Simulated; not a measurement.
This session for a search for lower mean-field states of C2H4N, SMILES C=C[NH] with the program, Python API holds a mistake.

Interactive session:
```pycon
>>> from dataclasses import dataclass
>>> import dft as az
>>> import numpy as np
>>> @dataclass(frozen=True)
... class Settings:
...     basis_set: str = 'def2-SVP'
...     functional: str = 'hf'
...     mesh: tuple[int, ...] = (2, 2, 2)
...
>>> settings = Settings()
>>> GEOMETRY = '''
... C    -0.87160    0.28630   -0.38490
... C     0.26820    0.03070    0.13530
... N     0.81460   -1.17470    0.23720
... H    -1.46700   -0.44950   -0.80420
... H    -1.27820    1.34300   -0.45130
... H     0.81350    0.92100    0.51140
... H     1.78180   -1.02480    0.71080
... '''
>>> mol = az.Crystal.molecule()
>>> for line in GEOMETRY.strip().splitlines():
...     symbol, *xyz = line.split()
...     mol = mol.atom(symbol, [float(v) for v in xyz])
...
>>> symbols = [site.symbol for site in mol.cartesian_sites]
>>> start = np.array([site.position_ang for site in mol.cartesian_sites])
>>> for factor in [1.0, 1.25, 1.6]:
...     xyz = (start - start.mean(axis=0)) * factor
...     scaled = az.Crystal.molecule()
...     for symbol, place in zip(symbols, xyz):
...         scaled = scaled.atom(symbol, place.tolist())
...     base = (
...         scaled.calculation()
...         .basis(gaussian=settings.basis_set)
...         .functional(settings.functional)
...         .kpoints(*settings.mesh)
...         .spin('collinear', total=1)
...     )
...     for search in ('off', 'standard'):
...         try:
...             data = base.scf(lower_state_search=search).run(threads=1, backend='cpu').report
...         except az.DftError as error:
...             print(f'x{factor} search {search}: {type(error).__name__}')
...             continue
...         state = data['mean_field']['state']
...         print(f'all distances x{factor}, search {search:8s} E = {data["free_energy_ev"]:.5f} eV  <S^2> = {abs(state["spin_squared"]):.3f}  other states met: {len(data["mean_field"]["others"])}')
...
x1.0 search off: RefusalError
x1.0 search standard: RefusalError
x1.25 search off: RefusalError
x1.25 search standard: RefusalError
x1.6 search off: RefusalError
x1.6 search standard: RefusalError
```

Why does it end like this?

The fault: a molecule in a Gaussian basis takes no k-points. Mended:

```diff
--- before
+++ after
@@
     functional: str = 'hf'
-    mesh: tuple[int, ...] = (2, 2, 2)
 
@@
         .functional(settings.functional)
-        .kpoints(*settings.mesh)
         .spin('collinear', total=1)
```

Typed at the interpreter:
```pycon
[earlier lines as before]
>>> @dataclass(frozen=True)
... class Settings:
...     basis_set: str = 'def2-SVP'
...     functional: str = 'hf'
...
>>> settings = Settings()
>>> GEOMETRY = '''
... C    -0.87160    0.28630   -0.38490
... C     0.26820    0.03070    0.13530
... N     0.81460   -1.17470    0.23720
... H    -1.46700   -0.44950   -0.80420
... H    -1.27820    1.34300   -0.45130
... H     0.81350    0.92100    0.51140
... H     1.78180   -1.02480    0.71080
... '''
>>> mol = az.Crystal.molecule()
>>> for line in GEOMETRY.strip().splitlines():
...     symbol, *xyz = line.split()
...     mol = mol.atom(symbol, [float(v) for v in xyz])
...
>>> symbols = [site.symbol for site in mol.cartesian_sites]
>>> start = np.array([site.position_ang for site in mol.cartesian_sites])
>>> for factor in [1.0, 1.25, 1.6]:
...     xyz = (start - start.mean(axis=0)) * factor
...     scaled = az.Crystal.molecule()
...     for symbol, place in zip(symbols, xyz):
...         scaled = scaled.atom(symbol, place.tolist())
...     base = (
...         scaled.calculation()
...         .basis(gaussian=settings.basis_set)
...         .functional(settings.functional)
...         .spin('collinear', total=1)
...     )
...     for search in ('off', 'standard'):
...         try:
...             data = base.scf(lower_state_search=search).run(threads=1, backend='cpu').report
...         except az.DftError as error:
...             print(f'x{factor} search {search}: {type(error).__name__}')
...             continue
...         state = data['mean_field']['state']
...         print(f'all distances x{factor}, search {search:8s} E = {data["free_energy_ev"]:.5f} eV  <S^2> = {abs(state["spin_squared"]):.3f}  other states met: {len(data["mean_field"]["others"])}')
...
all distances x1.0, search off      E = -3601.30134 eV  <S^2> = 0.915  other states met: 0
all distances x1.0, search standard E = -3601.30134 eV  <S^2> = 0.915  other states met: 0
all distances x1.25, search off      E = -3595.14816 eV  <S^2> = 1.505  other states met: 0
all distances x1.25, search standard E = -3595.14816 eV  <S^2> = 1.505  other states met: 1
all distances x1.6, search off      E = -3582.50762 eV  <S^2> = 4.101  other states met: 0
all distances x1.6, search standard E = -3584.28333 eV  <S^2> = 4.148  other states met: 6
```

Caveats:
- Total energies depend on the basis set; only differences at equal settings carry meaning.
- The count of other states can hold repeated and symmetry-equivalent ends of the search; scaling all distances is a test, and for more than two atoms no physical path.
- The structure is a rough, unrelaxed start.
- The run takes the species as open-shell (spin multiplicity 2), which needn't be its ground state.
- The expectation value of S² is noticeably off S(S+1) in at least one run, so that state is spin-contaminated.
- Wall time of the script: 5 s on 1 thread of Arm Neoverse V2, with other jobs on the host, peak memory 0.19 GiB.
